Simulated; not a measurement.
# HNO₄: geometry and frequencies at several levels

The task, for HNO₄: geometry and frequencies at several levels.

Method: the levels named in each step.

## (1) Starting point

Bond lengths: O1–N2 1.170 Å, N2–O3 1.186 Å, N2–O4 1.423 Å, O4–O5 1.384 Å, O5–H6 0.988 Å. Angles: O1–N2–O3 132.5°, O1–N2–O4 112.4°, O3–N2–O4 115.1°, N2–O4–O5 113.5°, O4–O5–H6 104.6°.

As a file:

```xyz
6

O     1.6433   -0.0770   -0.2506
N     0.5169    0.2228   -0.1500
O    -0.0622    1.2383   -0.3474
O    -0.2948   -0.8569    0.2962
O    -1.6329   -0.5261    0.4232
H    -1.6818    0.4240    0.1565
```

## (2) A rough first relaxation, PBE-D4/def2-SVP

input.yaml reads:

```yaml
crystal:
  periodic: [false, false, false]
  atoms:
    - { symbol: O, position_ang: [1.64327, -0.07705, -0.2506] }
    - { symbol: "N", position_ang: [0.51694, 0.22275, -0.15002] }
    - { symbol: O, position_ang: [-0.06216, 1.23828, -0.34737] }
    - { symbol: O, position_ang: [-0.2948, -0.85686, 0.29622] }
    - { symbol: O, position_ang: [-1.63292, -0.52609, 0.42323] }
    - { symbol: H, position_ang: [-1.68178, 0.42404, 0.1565] }
basis:
  gaussian: { orbitals: def2-SVP }
hamiltonian:
  xc: pbe
  dispersion: d4
relax:
  f_tol: 0.03
  max_steps: 200
```

Launch:

```bash
> dft run input.yaml --threads 2 --pin off --max-ram 5120MiB --backend cpu --events-out ev --progress --plain --runs-dir out
```

Standard output, cut to the lines that bear on the results:

```text
Warning: RAYON_NUM_THREADS=2 ignored (pool sized by the plan → 2); use --threads N
[...]
Functional definition: PBE
[...]
802 factors; their error is unknown
[...]
mean field -9671.42394947 eV, -355.4182746164 hartree, gradient 4.1e-5 eV, S^2 0.000000; 0 other end points of the search recorded, 0 dependent functions left out
[...]
reference -9671.42396348 eV, -355.4182751312 hartree; 20, 20 occupied and 55, 55 virtual orbitals, 802 factors
relax step   1: F+E_penalty+E_count = -9671.50825928 eV  Δ(F+E_penalty+E_count) = +0.000e0 eV  max|allowed force component| = 2.813e0 eV/Å  Δτ_max = 0.0000 Å  (27 SCF iters, accepted)
[...]
relax step   6: F+E_penalty+E_count = -9671.66553233 eV  Δ(F+E_penalty+E_count) = -1.378e-3 eV  max|allowed force component| = 1.162e-1 eV/Å  Δτ_max = 0.0153 Å  (32 SCF iters, accepted)
[...]
relax step   7: F+E_penalty+E_count = -9671.66637310 eV  Δ(F+E_penalty+E_count) = -8.408e-4 eV  max|allowed force component| = 9.111e-3 eV/Å  Δτ_max = 0.0062 Å  (34 SCF iters, accepted)
802 factors; their error is unknown
[...]
mean field -9671.58247876 eV, -355.4241004604 hartree, gradient 2.4e-5 eV, S^2 0.000000; 1 other end points of the search recorded, 0 dependent functions left out
[...]
reference -9671.58249266 eV, -355.4241009713 hartree; 20, 20 occupied and 55, 55 virtual orbitals, 802 factors
Total energy: -9671.66638701 eV, -355.4271840317 hartree
Atom 0 at     1.667272    -0.063593    -0.258409 Å, force     0.008438    -0.000461    -0.001332 eV/Å
Atom 1 at     0.510916     0.225650    -0.149876 Å, force    -0.000338    -0.005238     0.000769 eV/Å
Atom 2 at    -0.107203     1.256857    -0.345042 Å, force    -0.004443    -0.001704     0.001826 eV/Å
Atom 3 at    -0.311424    -0.912273     0.314539 Å, force     0.004788     0.004244    -0.001260 eV/Å
Atom 4 at    -1.666899    -0.519655     0.427793 Å, force    -0.004222     0.009111    -0.002293 eV/Å
Atom 5 at    -1.604111     0.438085     0.138955 Å, force    -0.004223    -0.005952     0.002290 eV/Å
Dipole moment:    -0.119149     0.190755    -0.035808 e Å
```

Run time: 25 s. Hardware: 2 threads of Intel Xeon at 2.50GHz (Skylake/Cascade Lake), shared host; peak memory 0.14 GiB.

The steps of the relaxation:

| step | E - E(step 1) (eV) | largest force component (eV/Å) |
| --- | --- | --- |
| 1 | 0.0000 | 2.8132 |
| 2 | -0.1296 | 0.6690 |
| 3 | -0.1540 | 0.2892 |
| 4 | -0.1557 | 0.2326 |
| 5 | -0.1559 | 0.2425 |
| 6 | -0.1573 | 0.1162 |
| 7 | -0.1581 | 0.0091 |

Step 1 is the start.

Before: Bond lengths: O1–N2 1.170 Å, N2–O3 1.186 Å, N2–O4 1.423 Å, O4–O5 1.384 Å, O5–H6 0.988 Å. Angles: O1–N2–O3 132.5°, O1–N2–O4 112.4°, O3–N2–O4 115.1°, N2–O4–O5 113.5°, O4–O5–H6 104.6°.

After: Bond lengths: O1–N2 1.197 Å, N2–O3 1.218 Å, N2–O4 1.479 Å, O4–O5 1.416 Å, O5–H6 1.002 Å. Angles: O1–N2–O3 132.9°, O1–N2–O4 112.3°, O3–N2–O4 114.8°, N2–O4–O5 110.1°, O4–O5–H6 100.5°.

## (3) Relaxation, HF/STO-3G

input.yaml reads:

```yaml
crystal:
  periodic: [false, false, false]
  atoms:
    - { symbol: O, position_ang: [1.66727236, -0.06359344, -0.2584087] }
    - { symbol: "N", position_ang: [0.51091559, 0.22564981, -0.14987604] }
    - { symbol: O, position_ang: [-0.10720303, 1.25685675, -0.34504216] }
    - { symbol: O, position_ang: [-0.31142442, -0.91227286, 0.31453919] }
    - { symbol: O, position_ang: [-1.66689912, -0.51965539, 0.42779298] }
    - { symbol: H, position_ang: [-1.60411138, 0.43808513, 0.13895473] }
basis:
  gaussian: { orbitals: STO-3G }
hamiltonian:
  xc: hf
relax:
  f_tol: 0.002
  max_steps: 150
```

Launch:

```bash
> dft run input.yaml --threads 2 --pin off --max-ram 5120MiB --backend cpu --events-out ev --progress --plain --runs-dir out
```

Standard output, cut to the lines that bear on the results:

```text
Warning: RAYON_NUM_THREADS=2 ignored (pool sized by the plan → 2); use --threads N
[...]
Functional definition: HF
[...]
404 factors; integrals over basis functions are off by at most 5.8e-6 eV
[...]
mean field -9509.08944012 eV, -349.4525914321 hartree, gradient 1.0e-5 eV, S^2 0.000000; 0 other end points of the search recorded, 0 dependent functions left out
[...]
reference -9509.08944012 eV, -349.4525914321 hartree; 20, 20 occupied and 6, 6 virtual orbitals, 404 factors
relax step   1: F+E_penalty+E_count = -9509.08944012 eV  Δ(F+E_penalty+E_count) = +0.000e0 eV  max|allowed force component| = 6.098e0 eV/Å  Δτ_max = 0.0000 Å  (35 SCF iters, accepted)
[...]
relax step   7: F+E_penalty+E_count = -9509.51022475 eV  Δ(F+E_penalty+E_count) = -1.403e-4 eV  max|allowed force component| = 2.145e-2 eV/Å  Δτ_max = 0.0044 Å  (33 SCF iters, accepted)
[...]
404 factors; integrals over basis functions are off by at most 8.8e-6 eV
[...]
mean field -9509.51024814 eV, -349.4680558415 hartree, gradient 2.1e-5 eV, S^2 0.000000; 1 other end points of the search recorded, 0 dependent functions left out
[...]
reference -9509.51024814 eV, -349.4680558415 hartree; 20, 20 occupied and 6, 6 virtual orbitals, 404 factors
Total energy: -9509.51024814 eV, -349.4680558415 hartree
Atom 0 at     1.690906    -0.045207    -0.267781 Å, force    -0.000770    -0.000227     0.000241 eV/Å
Atom 1 at     0.465343     0.177702    -0.128612 Å, force     0.000085     0.001705    -0.000495 eV/Å
Atom 2 at    -0.195960     1.267023    -0.333368 Å, force     0.000439    -0.001601     0.000354 eV/Å
Atom 3 at    -0.325545    -0.952724     0.329224 Å, force     0.000683    -0.000295    -0.000128 eV/Å
Atom 4 at    -1.645797    -0.492777     0.415450 Å, force    -0.000506    -0.000304     0.000260 eV/Å
Atom 5 at    -1.500397     0.471052     0.113047 Å, force     0.000070     0.000722    -0.000233 eV/Å
Dipole moment:    -0.090153     0.101761    -0.014399 e Å
```

Run time: 10 s. Hardware: 2 threads of Intel Xeon at 2.50GHz (Skylake/Cascade Lake), shared host; peak memory 0.094 GiB.

Step by step:

| step | energy from step 1 (eV) | largest force component (eV/Å) |
| --- | --- | --- |
| 1 | 0.0000 | 6.0976 |
| 2 | -0.3811 | 1.5947 |
| 3 | -0.4079 | 0.7025 |
| 4 | -0.4190 | 0.3307 |
| 5 | -0.4179 | 0.2619 |
| 6 | -0.4206 | 0.0590 |
| 7 | -0.4208 | 0.0215 |
| 8 | -0.4208 | 0.0017 |

Step 1 is the start. Step 5 was tried and not accepted.

Before: Bond lengths: O1–N2 1.197 Å, N2–O3 1.218 Å, N2–O4 1.479 Å, O4–O5 1.416 Å, O5–H6 1.002 Å. Angles: O1–N2–O3 132.9°, O1–N2–O4 112.3°, O3–N2–O4 114.8°, N2–O4–O5 110.1°, O4–O5–H6 100.5°.

After: Bond lengths: O1–N2 1.253 Å, N2–O3 1.291 Å, N2–O4 1.454 Å, O4–O5 1.401 Å, O5–H6 1.021 Å. Angles: O1–N2–O3 129.3°, O1–N2–O4 115.4°, O3–N2–O4 115.3°, N2–O4–O5 106.1°, O4–O5–H6 99.1°.

## (4) Frequencies, HF/STO-3G

input.yaml reads:

```yaml
crystal:
  periodic: [false, false, false]
  atoms:
    - { symbol: O, position_ang: [1.69090579, -0.04520661, -0.2677809] }
    - { symbol: "N", position_ang: [0.46534271, 0.17770245, -0.12861197] }
    - { symbol: O, position_ang: [-0.19595981, 1.26702334, -0.33336837] }
    - { symbol: O, position_ang: [-0.32554459, -0.95272399, 0.32922389] }
    - { symbol: O, position_ang: [-1.64579677, -0.49277723, 0.41545018] }
    - { symbol: H, position_ang: [-1.50039734, 0.47105203, 0.11304717] }
basis:
  gaussian: { orbitals: STO-3G }
hamiltonian:
  xc: hf
phonons: {}
```

Launch:

```bash
> dft run input.yaml --threads 2 --pin off --max-ram 5120MiB --backend cpu --events-out ev --progress --plain --runs-dir out
```

Standard output, cut to the lines that bear on the results:

```text
Warning: RAYON_NUM_THREADS=2 ignored (pool sized by the plan → 2); use --threads N
[...]
[... 1 set-up line as earlier in the session ...]
[...]
405 factors; integrals over basis functions are off by at most 5.6e-6 eV
[...]
mean field -9509.51026462 eV, -349.4680564473 hartree, gradient 1.3e-5 eV, S^2 0.000000; 0 other end points of the search recorded, 0 dependent functions left out
[...]
reference -9509.51026462 eV, -349.4680564473 hartree; 20, 20 occupied and 6, 6 virtual orbitals, 405 factors
[...]
405 factors; integrals over basis functions are off by at most 5.6e-6 eV
[...]
mean field -9509.51002598 eV, -349.4680476774 hartree, gradient 3.5e-6 eV, S^2 0.000000; 0 other end points of the search recorded, 0 dependent functions left out
[...]
reference -9509.51002598 eV, -349.4680476774 hartree; 20, 20 occupied and 6, 6 virtual orbitals, 405 factors
[...]
405 factors; integrals over basis functions are off by at most 5.6e-6 eV
[...]
mean field -9509.51024755 eV, -349.4680558200 hartree, gradient 3.4e-6 eV, S^2 0.000000; 0 other end points of the search recorded, 0 dependent functions left out
[...]
reference -9509.51024755 eV, -349.4680558200 hartree; 20, 20 occupied and 6, 6 virtual orbitals, 405 factors
Total energy: -9509.51026462 eV, -349.4680564473 hartree
Atom 0 at     1.690906    -0.045207    -0.267781 Å, force    -0.000762    -0.000228     0.000240 eV/Å
Atom 1 at     0.465343     0.177702    -0.128612 Å, force    -0.000082     0.001699    -0.000465 eV/Å
Atom 2 at    -0.195960     1.267023    -0.333368 Å, force     0.000446    -0.001550     0.000337 eV/Å
Atom 3 at    -0.325545    -0.952724     0.329224 Å, force     0.000718    -0.000465    -0.000084 eV/Å
Atom 4 at    -1.645797    -0.492777     0.415450 Å, force    -0.000334    -0.000195     0.000200 eV/Å
Atom 5 at    -1.500397     0.471052     0.113047 Å, force     0.000014     0.000737    -0.000228 eV/Å
Dipole moment:    -0.090153     0.101761    -0.014399 e Å
Vibrations: 140.05 420.63 548.38 563.29 702.55 712.33 1024.49 1386.97 1457.82 1729.87 1881.82 3788.16 cm⁻¹, zero-point energy 0.889981 eV
```

It took 35 s on 2 threads of Intel Xeon at 2.50GHz (Skylake/Cascade Lake), shared host; peak memory 0.083 GiB.

Harmonic frequencies (cm⁻¹; negative: imaginary): 140, 421, 548, 563, 703, 712, 1024, 1387, 1458, 1730, 1882, 3788.

## (5) Relaxation, HF/6-31G*

input.yaml reads:

```yaml
crystal:
  periodic: [false, false, false]
  atoms:
    - { symbol: O, position_ang: [1.66727236, -0.06359344, -0.2584087] }
    - { symbol: "N", position_ang: [0.51091559, 0.22564981, -0.14987604] }
    - { symbol: O, position_ang: [-0.10720303, 1.25685675, -0.34504216] }
    - { symbol: O, position_ang: [-0.31142442, -0.91227286, 0.31453919] }
    - { symbol: O, position_ang: [-1.66689912, -0.51965539, 0.42779298] }
    - { symbol: H, position_ang: [-1.60411138, 0.43808513, 0.13895473] }
basis:
  gaussian: { orbitals: "6-31G*" }
hamiltonian:
  xc: hf
relax:
  f_tol: 0.002
  max_steps: 150
```

Launch:

```bash
> dft run input.yaml --threads 2 --pin off --max-ram 5120MiB --backend cpu --events-out ev --progress --plain --runs-dir out
```

Standard output, cut to the lines that bear on the results:

```text
Warning: RAYON_NUM_THREADS=2 ignored (pool sized by the plan → 2); use --threads N
[...]
[... 1 set-up line as earlier in the session ...]
[...]
737 factors; integrals over basis functions are off by at most 4.1e-4 eV
[...]
mean field -9637.54843220 eV, -354.1733723185 hartree, gradient 1.5e-5 eV, S^2 0.000000; 0 other end points of the search recorded, 0 dependent functions left out
[...]
reference -9637.54843220 eV, -354.1733723185 hartree; 20, 20 occupied and 57, 57 virtual orbitals, 737 factors
relax step   1: F+E_penalty+E_count = -9637.54843220 eV  Δ(F+E_penalty+E_count) = +0.000e0 eV  max|allowed force component| = 3.673e0 eV/Å  Δτ_max = 0.0000 Å  (41 SCF iters, accepted)
[...]
relax step   8: F+E_penalty+E_count = -9638.00003227 eV  Δ(F+E_penalty+E_count) = -2.424e-4 eV  max|allowed force component| = 2.711e-2 eV/Å  Δτ_max = 0.0067 Å  (40 SCF iters, accepted)
[...]
737 factors; integrals over basis functions are off by at most 3.1e-4 eV
mean field -9638.09148246 eV, -354.1933290473 hartree, gradient 2.1e-5 eV, S^2 0.000000; 1 other end points of the search recorded, 0 dependent functions left out
[...]
reference -9638.09148246 eV, -354.1933290473 hartree; 20, 20 occupied and 57, 57 virtual orbitals, 737 factors
Total energy: -9638.09148246 eV, -354.1933290473 hartree
Atom 0 at     1.631576    -0.167222    -0.308299 Å, force    -0.000143    -0.000216     0.000125 eV/Å
Atom 1 at     0.550820     0.247512    -0.120149 Å, force     0.000824     0.000512    -0.000309 eV/Å
Atom 2 at     0.135012     1.344964    -0.171986 Å, force    -0.000413    -0.000056     0.000079 eV/Å
Atom 3 at    -0.336123    -0.760611     0.155820 Å, force    -0.000139    -0.000369     0.000004 eV/Å
Atom 4 at    -1.501957    -0.265208     0.669041 Å, force    -0.000223     0.000102    -0.000021 eV/Å
Atom 5 at    -1.990777     0.025634    -0.096466 Å, force     0.000093     0.000028     0.000122 eV/Å
Dipole moment:    -0.516824    -0.033660    -0.193016 e Å
```

Wall time 79 s (2 threads of Intel Xeon at 2.50GHz (Skylake/Cascade Lake), shared host); peak memory 0.13 GiB.

Step by step:

| step | E - E(step 1) (eV) | largest force component (eV/Å) |
| --- | --- | --- |
| 1 | 0.0000 | 3.6729 |
| 2 | -0.3541 | 1.6453 |
| 3 | -0.4435 | 0.7002 |
| 4 | -0.4492 | 0.3146 |
| 5 | -0.4492 | 0.3141 |
| 6 | -0.4474 | 0.4511 |
| 7 | -0.4514 | 0.0307 |
| 8 | -0.4516 | 0.0271 |
| 9 | -0.4007 | 1.5840 |
| 10 | -0.4542 | 0.0898 |
| 11 | -0.4604 | 0.4675 |
| 12 | -0.4538 | 1.0918 |
| 13 | -0.4716 | 0.2628 |
| 14 | -0.4859 | 0.2317 |
| 15 | -0.5040 | 0.3803 |
| 16 | -0.5267 | 0.2277 |
| 17 | -0.5256 | 0.9322 |
| 18 | -0.5333 | 0.1698 |
| 19 | -0.5390 | 0.1780 |
| 20 | -0.5413 | 0.2648 |
| 21 | -0.5396 | 0.2970 |
| 22 | -0.5424 | 0.0963 |
| 23 | -0.5425 | 0.0907 |
| 24 | -0.5429 | 0.0373 |
| 25 | -0.5430 | 0.0505 |
| 26 | -0.5430 | 0.0431 |
| 27 | -0.5431 | 0.0056 |
| 28 | -0.5431 | 0.0052 |
| 29 | -0.5431 | 0.0027 |
| 30 | -0.5431 | 0.0024 |
| 31 | -0.5431 | 0.0008 |

Step 1 is the start. Steps 6, 9, 12, 17, 21, 28 were tried and not accepted.

Before: Bond lengths: O1–N2 1.197 Å, N2–O3 1.218 Å, N2–O4 1.479 Å, O4–O5 1.416 Å, O5–H6 1.002 Å. Angles: O1–N2–O3 132.9°, O1–N2–O4 112.3°, O3–N2–O4 114.8°, N2–O4–O5 110.1°, O4–O5–H6 100.5°.

After: Bond lengths: O1–N2 1.173 Å, N2–O3 1.175 Å, N2–O4 1.371 Å, O4–O5 1.367 Å, O5–H6 0.954 Å. Angles: O1–N2–O3 130.5°, O1–N2–O4 111.6°, O3–N2–O4 117.8°, N2–O4–O5 111.2°, O4–O5–H6 104.3°.

## (6) Frequencies, HF/6-31G*

input.yaml reads:

```yaml
crystal:
  periodic: [false, false, false]
  atoms:
    - { symbol: O, position_ang: [1.63157592, -0.16722153, -0.30829941] }
    - { symbol: "N", position_ang: [0.55081994, 0.24751189, -0.12014906] }
    - { symbol: O, position_ang: [0.13501203, 1.34496409, -0.17198576] }
    - { symbol: O, position_ang: [-0.33612317, -0.76061067, 0.15581967] }
    - { symbol: O, position_ang: [-1.50195727, -0.26520823, 0.66904101] }
    - { symbol: H, position_ang: [-1.99077745, 0.02563445, -0.09646644] }
basis:
  gaussian: { orbitals: "6-31G*" }
hamiltonian:
  xc: hf
phonons: {}
```

Launch:

```bash
> dft run input.yaml --threads 2 --pin off --max-ram 5120MiB --backend cpu --events-out ev --progress --plain --runs-dir out
```

Standard output, cut to the lines that bear on the results:

```text
Warning: RAYON_NUM_THREADS=2 ignored (pool sized by the plan → 2); use --threads N
[...]
[... 1 set-up line as earlier in the session ...]
[...]
736 factors; integrals over basis functions are off by at most 3.3e-4 eV
[...]
mean field -9638.09148599 eV, -354.1933291770 hartree, gradient 1.6e-5 eV, S^2 0.000000; 0 other end points of the search recorded, 0 dependent functions left out
[...]
reference -9638.09148599 eV, -354.1933291770 hartree; 20, 20 occupied and 57, 57 virtual orbitals, 736 factors
[...]
736 factors; integrals over basis functions are off by at most 3.3e-4 eV
[...]
mean field -9638.09123704 eV, -354.1933200284 hartree, gradient 6.5e-6 eV, S^2 0.000000; 0 other end points of the search recorded, 0 dependent functions left out
[...]
reference -9638.09123704 eV, -354.1933200284 hartree; 20, 20 occupied and 57, 57 virtual orbitals, 736 factors
[...]
736 factors; integrals over basis functions are off by at most 3.3e-4 eV
[...]
mean field -9638.09136173 eV, -354.1933246107 hartree, gradient 2.7e-6 eV, S^2 0.000000; 0 other end points of the search recorded, 0 dependent functions left out
[...]
reference -9638.09136173 eV, -354.1933246107 hartree; 20, 20 occupied and 57, 57 virtual orbitals, 736 factors
Total energy: -9638.09148599 eV, -354.1933291770 hartree
Atom 0 at     1.631576    -0.167222    -0.308299 Å, force    -0.000156    -0.000216     0.000131 eV/Å
Atom 1 at     0.550820     0.247512    -0.120149 Å, force     0.000832     0.000503    -0.000302 eV/Å
Atom 2 at     0.135012     1.344964    -0.171986 Å, force    -0.000403    -0.000038     0.000067 eV/Å
Atom 3 at    -0.336123    -0.760611     0.155820 Å, force    -0.000131    -0.000364     0.000002 eV/Å
Atom 4 at    -1.501957    -0.265208     0.669041 Å, force    -0.000215     0.000075    -0.000012 eV/Å
Atom 5 at    -1.990777     0.025634    -0.096466 Å, force     0.000073     0.000040     0.000113 eV/Å
Dipole moment:    -0.516822    -0.033662    -0.193015 e Å
Vibrations: 143.66 309.09 436.64 652.34 820.63 896.30 1045.88 1214.35 1576.38 1629.65 1960.99 4036.88 cm⁻¹, zero-point energy 0.912696 eV
```

It took 61 s on 2 threads of Intel Xeon at 2.50GHz (Skylake/Cascade Lake), shared host; peak memory 0.14 GiB.

Harmonic frequencies (cm⁻¹; negative: imaginary): 144, 309, 437, 652, 821, 896, 1046, 1214, 1576, 1630, 1961, 4037.

## (7) Relaxation, LDA/def2-SVP

input.yaml reads:

```yaml
crystal:
  periodic: [false, false, false]
  atoms:
    - { symbol: O, position_ang: [1.66727236, -0.06359344, -0.2584087] }
    - { symbol: "N", position_ang: [0.51091559, 0.22564981, -0.14987604] }
    - { symbol: O, position_ang: [-0.10720303, 1.25685675, -0.34504216] }
    - { symbol: O, position_ang: [-0.31142442, -0.91227286, 0.31453919] }
    - { symbol: O, position_ang: [-1.66689912, -0.51965539, 0.42779298] }
    - { symbol: H, position_ang: [-1.60411138, 0.43808513, 0.13895473] }
basis:
  gaussian: { orbitals: def2-SVP }
hamiltonian:
  xc: lda
relax:
  f_tol: 0.002
  max_steps: 150
```

Launch:

```bash
> dft run input.yaml --threads 2 --pin off --max-ram 5120MiB --backend cpu --events-out ev --progress --plain --runs-dir out
```

Standard output, cut to the lines that bear on the results:

```text
Warning: RAYON_NUM_THREADS=2 ignored (pool sized by the plan → 2); use --threads N
[...]
Functional definition: SPW92
[...]
802 factors; their error is unknown
[...]
mean field -9611.89209089 eV, -353.2305191656 hartree, gradient 6.7e-6 eV, S^2 0.000000; 0 other end points of the search recorded, 0 dependent functions left out
[...]
reference -9611.89210395 eV, -353.2305196457 hartree; 20, 20 occupied and 55, 55 virtual orbitals, 802 factors
relax step   1: F+E_penalty+E_count = -9611.89209089 eV  Δ(F+E_penalty+E_count) = +0.000e0 eV  max|allowed force component| = 1.055e0 eV/Å  Δτ_max = 0.0000 Å  (29 SCF iters, accepted)
[...]
relax step   3: F+E_penalty+E_count = -9611.95139576 eV  Δ(F+E_penalty+E_count) = -1.680e-2 eV  max|allowed force component| = 3.653e-1 eV/Å  Δτ_max = 0.0292 Å  (32 SCF iters, accepted)
[...]
802 factors; their error is unknown
mean field -9611.95359582 eV, -353.2327794303 hartree, gradient 2.9e-5 eV, S^2 0.000000; 1 other end points of the search recorded, 0 dependent functions left out
[...]
reference -9611.95360850 eV, -353.2327798961 hartree; 20, 20 occupied and 55, 55 virtual orbitals, 802 factors
Total energy: -9611.95360850 eV, -353.2327798961 hartree
Atom 0 at     1.635094    -0.056418    -0.255313 Å, force    -0.000477    -0.000002     0.000381 eV/Å
Atom 1 at     0.483662     0.206289    -0.139883 Å, force    -0.000059    -0.000104    -0.000148 eV/Å
Atom 2 at    -0.148508     1.223520    -0.328673 Å, force     0.000221    -0.000005    -0.000216 eV/Å
Atom 3 at    -0.309796    -0.899104     0.311168 Å, force    -0.000112     0.000211    -0.000298 eV/Å
Atom 4 at    -1.628773    -0.508254     0.417198 Å, force     0.000433    -0.001487     0.000462 eV/Å
Atom 5 at    -1.543129     0.459037     0.123464 Å, force    -0.000007     0.001387    -0.000181 eV/Å
Dipole moment:    -0.126424     0.171600    -0.028608 e Å
```

It took 22 s on 2 threads of Intel Xeon at 2.50GHz (Skylake/Cascade Lake), shared host; peak memory 0.14 GiB.

The steps of the relaxation:

```
step  energy from step 1 (eV)  largest force component (eV/Å)
   1                   0.0000                          1.0548
   2                  -0.0425                          0.5975
   3                  -0.0593                          0.3653
   4                  -0.0607                          0.1718
   5                  -0.0605                          0.1031
   6                  -0.0614                          0.0460
   7                  -0.0615                          0.0204
   8                  -0.0615                          0.0064
   9                  -0.0615                          0.0035
  10                  -0.0615                          0.0015
```

Step 1 is the start. Step 5 was tried and not accepted.

Before: Bond lengths: O1–N2 1.197 Å, N2–O3 1.218 Å, N2–O4 1.479 Å, O4–O5 1.416 Å, O5–H6 1.002 Å. Angles: O1–N2–O3 132.9°, O1–N2–O4 112.3°, O3–N2–O4 114.8°, N2–O4–O5 110.1°, O4–O5–H6 100.5°.

After: Bond lengths: O1–N2 1.187 Å, N2–O3 1.212 Å, N2–O4 1.433 Å, O4–O5 1.380 Å, O5–H6 1.015 Å. Angles: O1–N2–O3 132.6°, O1–N2–O4 113.4°, O3–N2–O4 114.0°, N2–O4–O5 109.6°, O4–O5–H6 99.6°.

(Continued in part 2 of 2.)
